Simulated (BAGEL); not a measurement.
# MgCl (SMILES [Mg][Cl]): CASCI(9,8)/def2-SV(P) (DCG, density fitting with svp-jkfit), part 2 of 2

BAGEL 1.2.2. Earlier steps stand in the parts before.

## 3. The distorted shape

The input, calc.json:

```json
{ "bagel": [

{
  "title": "molecule",
  "basis": "def2-sv_p_.json",
  "df_basis": "svp-jkfit",
  "angstrom": true,
  "geometry": [
    { "atom": "Mg", "xyz": [       0.948632,      -0.320316,       0.471404 ] },
    { "atom": "Cl", "xyz": [      -0.948061,       0.440428,      -0.569437 ] }
  ]
},

{
  "title": "hf",
  "charge": 1
},

{
  "title": "dhf",
  "charge": 1,
  "gaunt": true,
  "breit": false
},

{
  "title": "zfci",
  "state": [0, 3],
  "ncore": 10,
  "norb": 8,
  "gaunt": true,
  "breit": false
}

]}
```

The basis set def2-SV(P) is read from a file made from the Basis Set Exchange's data (not shown).

Launch:

```
$ BAGEL_NUM_THREADS=1 BAGEL calc.json > calc.out
```

Standard output:

```text
* using 1 threads per process

  ===============================================================
  ===============================================================

  *** Geometry ***

  { "atom" : "Mg", "xyz" : [      1.792655,     -0.605310,      0.890824 ] },
  { "atom" : "Cl", "xyz" : [     -1.791576,      0.832288,     -1.076080 ] },

  Number of auxiliary basis functions:      240

  Since a DF basis is specified, we compute 2- and 3-index integrals:
    o Being stored without compression. Storage requirement is 0.002 GB

  Number of basis functions:       36
  Number of electrons      :       29

    * METHOD: MOLECULE                             0.02

  *** RHF ***

  === Nuclear Repulsion ===
    47.0714966525

      * DIIS with orbital gradients will be used.

  === RHF iteration (def2-sv_p_.json) ===
      0       -658.63078277          0.01494503           0.00
      1       -658.66924379          0.00584207           0.00
      2       -658.67556260          0.00085880           0.00
      3       -658.67578980          0.00021935           0.00
      4       -658.67581091          0.00008940           0.00
      5       -658.67581581          0.00002815           0.00
      6       -658.67581628          0.00000444           0.00
      7       -658.67581628          0.00000075           0.00
      8       -658.67581629          0.00000021           0.00
      9       -658.67581629          0.00000005           0.00
     10       -658.67581629          0.00000001           0.00
    * SCF iteration converged.

    * Permanent dipole moment:
           (   -3.963862,     1.589864,    -2.175233) a.u.

    * METHOD: HF                                   0.07

  *** Geometry (Relativistic) ***

  *** Dirac HF ***

  === Nuclear Repulsion ===
    47.0714966525

      * DIIS with orbital gradients will be used.

  === Dirac RHF iteration (def2-sv_p_.json, RKB) ===
imaginary part of energy is nonzero!! Perhaps Fock is not Hermite for some reasons 1.281239519e-12
      0       -660.26029079          0.00053092           0.85
imaginary part of energy is nonzero!! Perhaps Fock is not Hermite for some reasons -2.390751198e-12
      1       -660.26029173          0.00002229           0.89
imaginary part of energy is nonzero!! Perhaps Fock is not Hermite for some reasons -2.788658302e-12
      2       -660.26029638          0.00001065           0.83
imaginary part of energy is nonzero!! Perhaps Fock is not Hermite for some reasons 1.077125341e-12
      3       -660.26029756          0.00000523           0.85
imaginary part of energy is nonzero!! Perhaps Fock is not Hermite for some reasons 3.469964821e-12
      4       -660.26029829          0.00000123           0.93
      5       -660.26029833          0.00000040           0.85
      6       -660.26029833          0.00000013           0.86
imaginary part of energy is nonzero!! Perhaps Fock is not Hermite for some reasons -3.048509633e-12
      7       -660.26029833          0.00000004           0.86
imaginary part of energy is nonzero!! Perhaps Fock is not Hermite for some reasons 2.202797e-12
      8       -660.26029833          0.00000001           0.85
    * SCF iteration converged.

    * Permanent dipole moment: Dirac Hartree-Fock
           (   -3.952360,     1.585251,    -2.168921) a.u.

    * METHOD: DHF                                  8.78

  ------------------------------
  Spin-nonconserving complex FCI
  ------------------------------

    * nstate   :      6
    * nclosed  :     10
    * nact     :      8
    * nvirt    :     18

    * Relativistic FCI
    * 9 active electrons in 8 orbitals.
    * gaunt    : true
    * breit    : false
  *** Geometry (Relativistic) ***

     guess   0:   closed 1111....             open ....1...
     guess   1:   closed 1111....             open ......1.
     guess   2:   closed 1111....             open .....1..

     guess   3:   closed 1111....             open ....1...
     guess   4:   closed 1111....             open ......1.
     guess   5:   closed 1111....             open .....1..

                 * guess generation                            0.00
  === Relativistic FCI iteration ===

                 * sigma vector                                0.50
                 * davidson                                    0.00
                 * error                                       0.00
                 * denominator                                 0.00
      0   0       -660.53748264     6.27e-04      0.51
      0   1       -660.53748264     6.27e-04      0.00
      0   2       -660.41425972     6.34e-04      0.00
      0   3       -660.41425972     6.34e-04      0.00
      0   4       -660.41402363     6.34e-04      0.00
      0   5       -660.41402363     6.34e-04      0.00
                 * sigma vector                                0.51
                 * davidson                                    0.00
                 * error                                       0.00
                 * denominator                                 0.00

      1   0       -660.54288532     2.52e-04      0.51
      1   1       -660.54288532     2.52e-04      0.00
      1   2       -660.41990367     2.68e-04      0.00
      1   3       -660.41990367     2.68e-04      0.00
      1   4       -660.41967175     2.67e-04      0.00
      1   5       -660.41967175     2.67e-04      0.00
                 * sigma vector                                0.51
                 * davidson                                    0.00
                 * error                                       0.00
                 * denominator                                 0.00

      2   0       -660.54346727     1.02e-04      0.51
      2   1       -660.54346727     1.02e-04      0.00
      2   2       -660.42073168     1.29e-04      0.00
      2   3       -660.42073168     1.29e-04      0.00
      2   4       -660.42050266     1.30e-04      0.00
      2   5       -660.42050266     1.30e-04      0.00
                 * sigma vector                                0.50
                 * davidson                                    0.00
                 * error                                       0.00
                 * denominator                                 0.00

      3   0       -660.54355311     4.71e-05      0.51
      3   1       -660.54355311     4.71e-05      0.00
      3   2       -660.42093365     8.12e-05      0.00
      3   3       -660.42093365     8.12e-05      0.00
      3   4       -660.42071019     8.31e-05      0.00
      3   5       -660.42071019     8.31e-05      0.00
                 * sigma vector                                0.51
                 * davidson                                    0.01
                 * error                                       0.00
                 * denominator                                 0.00

      4   0       -660.54357052     2.22e-05      0.51
      4   1       -660.54357052     2.22e-05      0.00
      4   2       -660.42101166     5.59e-05      0.00
      4   3       -660.42101166     5.59e-05      0.00
      4   4       -660.42079258     5.78e-05      0.00
      4   5       -660.42079258     5.78e-05      0.00
                 * sigma vector                                0.57
                 * davidson                                    0.01
                 * error                                       0.00
                 * denominator                                 0.00

      5   0       -660.54357327     8.30e-06      0.58
      5   1       -660.54357327     8.30e-06      0.00
      5   2       -660.42104339     3.75e-05      0.00
      5   3       -660.42104339     3.75e-05      0.00
      5   4       -660.42082695     3.92e-05      0.00
      5   5       -660.42082695     3.92e-05      0.00
                 * sigma vector                                0.50
                 * davidson                                    0.01
                 * error                                       0.00
                 * denominator                                 0.00

      6   0       -660.54357364     3.27e-06      0.51
      6   1       -660.54357364     3.27e-06      0.00
      6   2       -660.42105611     2.30e-05      0.00
      6   3       -660.42105611     2.30e-05      0.00
      6   4       -660.42084081     2.39e-05      0.00
      6   5       -660.42084081     2.39e-05      0.00
                 * sigma vector                                0.51
                 * davidson                                    0.01
                 * error                                       0.00
                 * denominator                                 0.00

      7   0       -660.54357371     1.41e-06      0.52
      7   1       -660.54357371     1.41e-06      0.00
      7   2       -660.42106016     1.17e-05      0.00
      7   3       -660.42106016     1.17e-05      0.00
      7   4       -660.42084518     1.21e-05      0.00
      7   5       -660.42084518     1.21e-05      0.00
                 * sigma vector                                0.51
                 * davidson                                    0.01
                 * error                                       0.00
                 * denominator                                 0.00

      8   0       -660.54357372     5.26e-07      0.52
      8   1       -660.54357372     5.26e-07      0.00
      8   2       -660.42106129     6.58e-06      0.00
      8   3       -660.42106129     6.58e-06      0.00
      8   4       -660.42084639     6.72e-06      0.00
      8   5       -660.42084639     6.72e-06      0.00
                 * sigma vector                                0.51
                 * davidson                                    0.02
                 * error                                       0.00
                 * denominator                                 0.00

      9   0       -660.54357372     1.85e-07      0.53
      9   1       -660.54357372     1.85e-07      0.00
      9   2       -660.42106153     2.23e-06      0.00
      9   3       -660.42106153     2.23e-06      0.00
      9   4       -660.42084664     2.29e-06      0.00
      9   5       -660.42084664     2.29e-06      0.00
                 * sigma vector                                0.51
                 * davidson                                    0.02
                 * error                                       0.00
                 * denominator                                 0.00

     10   0       -660.54357372     6.03e-08      0.52
     10   1       -660.54357372     6.03e-08      0.00
     10   2       -660.42106156     7.51e-07      0.00
     10   3       -660.42106156     7.51e-07      0.00
     10   4       -660.42084667     7.94e-07      0.00
     10   5       -660.42084667     7.94e-07      0.00
                 * sigma vector                                0.50
                 * davidson                                    0.02
                 * error                                       0.00
                 * denominator                                 0.00

     11   0       -660.54357372     2.31e-08      0.52
     11   1       -660.54357372     2.31e-08      0.00
     11   2       -660.42106156     3.11e-07      0.00
     11   3       -660.42106156     3.11e-07      0.00
     11   4       -660.42084667     3.25e-07      0.00
     11   5       -660.42084667     3.25e-07      0.00
                 * sigma vector                                0.50
                 * davidson                                    0.02
                 * error                                       0.00
                 * denominator                                 0.00

     12   0       -660.54357372     8.15e-09      0.52
     12   1       -660.54357372     8.15e-09      0.00
     12   2       -660.42106156     1.37e-07      0.00
     12   3       -660.42106156     1.37e-07      0.00
     12   4       -660.42084667     1.39e-07      0.00
     12   5       -660.42084667     1.39e-07      0.00
                 * sigma vector                                0.50
                 * davidson                                    0.02
                 * error                                       0.00
                 * denominator                                 0.00

     13   0       -660.54357372     3.17e-09      0.52
     13   1       -660.54357372     3.17e-09      0.00
     13   2       -660.42106156     5.23e-08      0.00
     13   3       -660.42106156     5.23e-08      0.00
     13   4       -660.42084667     4.78e-08      0.00
     13   5       -660.42084667     4.78e-08      0.00
                 * sigma vector                                0.51
                 * davidson                                    0.02
                 * error                                       0.00
                 * denominator                                 0.00

     14   0       -660.54357372     1.23e-09      0.53
     14   1       -660.54357372     1.23e-09      0.00
     14   2       -660.42106156     2.61e-08      0.00
     14   3       -660.42106156     2.61e-08      0.00
     14   4       -660.42084667     2.06e-08      0.00
     14   5       -660.42084667     2.06e-08      0.00
                 * sigma vector                                0.52
                 * davidson                                    0.03
                 * error                                       0.00
                 * denominator                                 0.00

     15   0       -660.54357372     3.94e-10      0.54
     15   1       -660.54357372     3.94e-10      0.00
     15   2       -660.42106156     1.22e-08      0.00
     15   3       -660.42106156     1.22e-08      0.00
     15   4       -660.42084667     1.02e-08      0.00
     15   5       -660.42084667     1.02e-08      0.00
                 * sigma vector                                0.51
                 * davidson                                    0.03
                 * error                                       0.00
                 * denominator                                 0.00

     16   0       -660.54357372     1.18e-10      0.53
     16   1       -660.54357372     1.18e-10      0.00
     16   2       -660.42106156     5.33e-09      0.00
     16   3       -660.42106156     5.33e-09      0.00
     16   4       -660.42084667     4.73e-09      0.00
     16   5       -660.42084667     4.73e-09      0.00
                 * sigma vector                                0.51
                 * davidson                                    0.03
                 * error                                       0.00
                 * denominator                                 0.00

     17   0  *    -660.54357372     3.00e-11      0.54
     17   1  *    -660.54357372     3.00e-11      0.00
     17   2       -660.42106156     2.15e-09      0.00
     17   3       -660.42106156     2.15e-09      0.00
     17   4       -660.42084667     1.88e-09      0.00
     17   5       -660.42084667     1.88e-09      0.00
                 * sigma vector                                0.34
                 * davidson                                    0.03
                 * error                                       0.00
                 * denominator                                 0.00

     18   0  *    -660.54357372     2.84e-11      0.37
     18   1  *    -660.54357372     2.84e-11      0.00
     18   2       -660.42106156     8.83e-10      0.00
     18   3       -660.42106156     8.83e-10      0.00
     18   4       -660.42084667     7.11e-10      0.00
     18   5       -660.42084667     7.11e-10      0.00
                 * sigma vector                                0.34
                 * davidson                                    0.03
                 * error                                       0.00
                 * denominator                                 0.00

     19   0  *    -660.54357372     2.84e-11      0.37
     19   1  *    -660.54357372     2.84e-11      0.00
     19   2       -660.42106156     4.40e-10      0.00
     19   3       -660.42106156     4.40e-10      0.00
     19   4       -660.42084667     3.51e-10      0.00
     19   5       -660.42084667     3.51e-10      0.00
                 * sigma vector                                0.34
                 * davidson                                    0.03
                 * error                                       0.00
                 * denominator                                 0.00

     20   0  *    -660.54357372     2.83e-11      0.37
     20   1  *    -660.54357372     2.83e-11      0.00
     20   2       -660.42106156     1.86e-10      0.00
     20   3       -660.42106156     1.86e-10      0.00
     20   4       -660.42084667     1.42e-10      0.00
     20   5       -660.42084667     1.42e-10      0.00
                 * sigma vector                                0.34
    ** throwing out 4 trial vectors **
                 * davidson                                    0.04
                 * error                                       0.00
                 * denominator                                 0.00

     21   0  *    -660.54357372     2.83e-11      0.37
     21   1  *    -660.54357372     2.83e-11      0.00
     21   2  *    -660.42106156     8.45e-11      0.00
     21   3  *    -660.42106156     8.45e-11      0.00
     21   4  *    -660.42084667     6.31e-11      0.00
     21   5  *    -660.42084667     6.31e-11      0.00

     * ci vector, state   0

     * ci vector, state   1

     * ci vector, state   2

     * ci vector, state   3

     * ci vector, state   4

     * ci vector, state   5

     * ci vector, state   0

     * ci vector, state   1

     * ci vector, state   2

     * ci vector, state   3

     * ci vector, state   4

     * ci vector, state   5

     * ci vector, state   0

     * ci vector, state   1

     * ci vector, state   2

     * ci vector, state   3

     * ci vector, state   4

     * ci vector, state   5

     * ci vector, state   0
       2222b...  (-0.2094030099,-0.0245367175)

     * ci vector, state   1
       2222b...  (-0.6394929683,-0.7318310082)
       2b222...  (0.0618061034,-0.0062096492)

     * ci vector, state   2
       2222.b..  (0.4198516386,-0.4387567535)

     * ci vector, state   3
       2222.b..  (-0.6892752988,0.3704596448)

     * ci vector, state   4
       2222..b.  (-0.2449814078,0.2507333095)
       222b2...  (-0.0453155472,0.0453887671)

     * ci vector, state   5
       2222..b.  (-0.2440833266,-0.8932545601)

     * ci vector, state   0
       2222a...  (-0.9680859848,-0.0856586669)
       2a222...  (0.0618704316,0.0055320761)

     * ci vector, state   1
       2222a...  (0.1431814152,0.1547603096)

     * ci vector, state   2
       2222.a..  (-0.2245429852,0.7496140566)

     * ci vector, state   3
       2222.a..  (-0.3455375413,0.4993863181)

     * ci vector, state   4
       2222..a.  (0.6152086490,0.6920973180)

     * ci vector, state   5
       2222..a.  (0.3438083761,-0.0684023623)
       222a2...  (0.0378665120,0.0517664589)

     * ci vector, state   0

     * ci vector, state   1

     * ci vector, state   2

     * ci vector, state   3

     * ci vector, state   4

     * ci vector, state   5

     * ci vector, state   0

     * ci vector, state   1

     * ci vector, state   2

     * ci vector, state   3

     * ci vector, state   4

     * ci vector, state   5

     * ci vector, state   0

     * ci vector, state   1

     * ci vector, state   2

     * ci vector, state   3

     * ci vector, state   4

     * ci vector, state   5

    * METHOD: ZFCI                                11.66

  ===============================================================
```

Run time: 21 s. Hardware: 1 thread of Intel Xeon 6975P-C (Granite Rapids), shared host.

The roots found:

| excited state | energy (eV) |
| --- | --- |
| 1 | 3.334 |
| 2 | 3.334 |
| 3 | 3.340 |
| 4 | 3.340 |

## 4. Results

This closing draws on all 2 parts.

Level: CASCI(9,8)/def2-SV(P) (DCG, density fitting with svp-jkfit).

| quantity | value |
| --- | --- |
| first shape: total energy | -660.54394 Eh |
| first shape: lowest excitation energy within this active space | 3.33 eV |
| distorted shape: total energy | -660.54357 Eh |
| distorted shape: lowest excitation energy within this active space | 3.33 eV |
| energy change with the Mg1–Cl2 bond stretched from 2.210 to 2.293 Å | 0.010 eV |

In words: With the Mg1–Cl2 bond stretched from 2.210 to 2.293 Å the energy rises by 0.01 eV (1.0 kJ/mol). The first shape isn't relaxed at this level, so the change isn't measured from a minimum.
